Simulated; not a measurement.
The first iterations of a band of C3H6S (10 atoms, charge 0, multiplicity 1).

Method: RKS PBE0-D4/6-31G.

* movable images: 9
* climbing image: yes
* spring: 5.0 eV/Å²
* optimiser: quadratic models (default)
* start path: through a guess of the saddle point
* force threshold: 0.5 eV/Å
* iteration limit: 60
* end points: relaxed

Image 0:

```xyz
10
Properties=species:S:1:pos:R:3
C -0.554 1.048 0.050
C -0.203 -0.406 0.414
C 0.951 -0.901 -0.385
S 0.937 -2.188 -1.440
H -0.867 1.119 -0.995
H -1.373 1.408 0.680
H 0.304 1.714 0.196
H -1.067 -1.062 0.269
H 0.074 -0.447 1.479
H 1.880 -0.337 -0.265
```

Image 10:

```xyz
10
Properties=species:S:1:pos:R:3
C -0.584 1.290 0.084
C 0.284 0.230 0.679
C 0.626 -0.930 0.112
S 0.133 -1.403 -1.583
H -1.145 0.913 -0.777
H -1.299 1.671 0.823
H 0.013 2.148 -0.256
H 0.090 -2.758 -1.358
H 0.690 0.429 1.671
H 1.275 -1.642 0.607
```

| iteration | highest image above the first end (eV) | largest band force component (eV/Å) |
| --- | --- | --- |
| 1 | 7.647 | 21.852 |
| 2 | 3.815 | 6.189 |
| 3 | 3.614 | 3.446 |
| 4 | 2.962 | 3.022 |
| 5 | 2.929 | 2.317 |

Question: Does the band converge within its limit, and where does its top end?

Answer: It converged. It ended after 15 iterations with the highest image 2.868 eV above the first end. The threshold of 0.5 eV/Å is loose, so the images may lie well off the minimum-energy path. Beside the main top the profile has a ripple of under 15 meV (maxima at images 4, 8), which may be a very shallow well or noise. Neighbouring images differ by up to 2.1 eV, so the band resolves the path poorly. Another band between the same ends (9 images) ends at a top of the same energy, where a vibrational analysis finds 1 clearly imaginary mode. The orbitals stay closed-shell, which can raise the energy where a bond breaks towards radicals; this wasn't checked here. Limits of this set-up: no polarisation functions.

Time of the run: 5.5 min on 1 thread of Arm Neoverse V1, on a shared host, peak memory 0.12 GiB.
